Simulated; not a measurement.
Bulk modulus B0 (GPa) of 27 elemental solids other than molecular ones, computed with PBE (PAW) and with PBE0 (PAW). The set holds measured phases with no doubt noted on the run or the magnetic state but for the caveats below. 1 more of the class have both values but aren't in it, for one of these reasons: built or high-temperature cells, doubts on the run or the magnetic state, unlike cells, values of zero, layered or molecular crystals. Solids without a value at one level (not run, failed, or a magnetic order lost), or held back for tests, aren't counted.

All rows, in order of the shift (worked out from unrounded values):

| solid | PBE | PBE0 | shift (%) |
|---|---|---|---|
| bcc Fe | 197 | 170 | -13.8 |
| fcc Sr | 11.6 | 10.7 | -8.1 |
| fcc Cu | 141 | 130 | -7.4 |
| fcc Ag | 91.5 | 85.7 | -6.4 |
| bcc Ta | 194 | 185 | -4.8 |
| bcc Li | 13.9 | 13.3 | -4.1 |
| bcc K | 3.58 | 3.46 | -3.4 |
| bcc Rb | 2.78 | 2.70 | -3.0 |
| bcc Ba | 8.70 | 8.45 | -2.9 |
| bcc Na | 7.77 | 7.55 | -2.8 |
| bcc Cs | 1.96 | 1.94 | -0.9 |
| fcc Ca | 17.4 | 17.9 | +3.4 |
| fcc Pd | 168 | 176 | +4.8 |
| fcc Au | 139 | 148 | +6.0 |
| fcc Al | 76.9 | 83.2 | +8.2 |
| diamond | 433 | 471 | +8.6 |
| fcc Pt | 248 | 270 | +9.0 |
| bcc W | 303 | 336 | +10.8 |
| fcc Pb | 39.2 | 43.5 | +11.1 |
| diamond-structure Si | 88.7 | 99.4 | +12.1 |
| bcc Mo | 259 | 292 | +12.9 |
| fcc Ir | 347 | 397 | +14.4 |
| fcc Rh | 257 | 294 | +14.6 |
| bcc V | 182 | 211 | +15.8 |
| bcc Nb | 169 | 197 | +16.3 |
| grey tin (α-Sn) | 35.1 | 43.8 | +25 |
| diamond-structure Ge | 59.0 | 74.1 | +26 |

The shift from PBE to PBE0 has a median of +6.0 %, and eight in ten lie between -6.8 % and +16.0 %; PBE0 is the larger in 16 of 27. Each level is at its own cell, so the shift holds the change of volume too. The k-meshes differ as well: bcc Ta, bcc Nb, fcc Pd and fcc Ag have 24×24×24 points under PBE but 14×14×14 under PBE0, so part of a metal's shift can come from the mesh. The fall for bcc Ta, against rises for bcc V and bcc Nb of the same group, is not to be taken as a trend without a denser PBE0 mesh.

The program's runs of these crystals have no spin polarisation, but for bcc Fe. Meta-GGA and hybrid levels favour moments, which can bear on fcc Pd, bcc Fe, bcc V, fcc Pt, fcc Rh.

Density-functional runs with spin start from parallel moments for bcc Fe.

Spin–orbit coupling is left out, also for the solids with elements from indium on (bcc Ta, fcc Pt, bcc Ba, grey tin (α-Sn), bcc W, fcc Ir, bcc Cs, fcc Pb, fcc Au); its size isn't shown.

Each level is taken at its own relaxed cell. Caveats: the gap of the solid is closed in this run (PBE: diamond-structure Ge). The program's density-functional and Hartree–Fock values are scalar-relativistic unless marked +SOC, with PAW data made under PBE.
